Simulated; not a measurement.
Input:

Input:
```yaml
crystal:
  periodic: [false, false, false]
  atoms:
    - {symbol: C, position_ang: [1.13228689, -0.40255019, 0.03573367]}
    - {symbol: C, position_ang: [-0.06084393, 0.55816703, 0.03963237]}
    - {symbol: N, position_ang: [-1.34580162, -0.08769799, 0.01271910]}
    - {symbol: H, position_ang: [2.07177877, 0.15098225, 0.08586566]}
    - {symbol: H, position_ang: [1.08765095, -1.07374850, 0.89469680]}
    - {symbol: H, position_ang: [1.14287038, -1.00959134, -0.87255254]}
    - {symbol: H, position_ang: [0.00724559, 1.20999155, -0.84834175]}
    - {symbol: H, position_ang: [-0.01826377, 1.21828069, 0.90999372]}
    - {symbol: H, position_ang: [-1.29932838, -0.81572973, -0.71089176]}
basis:
  gaussian:
    orbitals: def2-TZVP
hamiltonian:
  xc: {name: PBE0}
magnetization: {spin_polarized: true, initial_magnetization: 1}
```

### Question
Predict the final energy.

### Answer
-134.39330 Eh (PBE0/def2-TZVP). The basis has 129 functions.

It need not be the lowest isomer of its formula.
